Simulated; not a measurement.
Reaction: C4H6 (but-1-yne, SMILES C#CCC) → C3H3 (SMILES C#C[CH2], doublet) + CH3 (SMILES [CH3], doublet) (the C-C bond breaks)
Each species at its own B3LYP-D3(BJ)/def2-TZVP minimum.

Property: bond dissociation energy (enthalpy at 298 K, B3LYP-D3(BJ) rigid-rotor harmonic-oscillator terms), in kcal/mol. Open shells are spin-unrestricted; no spin-orbit coupling. CBS(X,Y): correlation extrapolated as X^-3, Hartree-Fock from the larger set. A bracket is a step between two methods taken in the basis named. Functionals run without relativity, which enters their misses. Double hybrids freeze cores in their MP2 part. 'core' is core correlation in cc-pwCVTZ, 'X2C' scalar relativity in cc-pVTZ-DK, both at CCSD(T). The UHF reference of C3H3 (C#C[CH2], doublet) is spin-contaminated (<S^2> up to 0.21 over the pure value in the sets run).

CCSD(T)/CBS(cc-pVTZ,cc-pVQZ) + [CCSDT(Q) - CCSD(T)]/cc-pVDZ + core + X2C gives 79.2 kcal/mol.

### Question
What does PBE/def2-TZVPD give here, and how do the other levels compare?

### Answer
PBE gives 73.8 kcal/mol, 5.4 kcal/mol below it. Differences of the others: PBE0/def2-TZVPD -5.1; wB97M-V/def2-TZVPD -0.4; B2PLYP/def2-TZVPD -4.3; CCSD(T)/CBS(cc-pVTZ,cc-pVQZ) + core + X2C 0.5 kcal/mol. Nearer than PBE: PBE0/def2-TZVPD, wB97M-V/def2-TZVPD, B2PLYP/def2-TZVPD, CCSD(T)/CBS(cc-pVTZ,cc-pVQZ) + core + X2C.
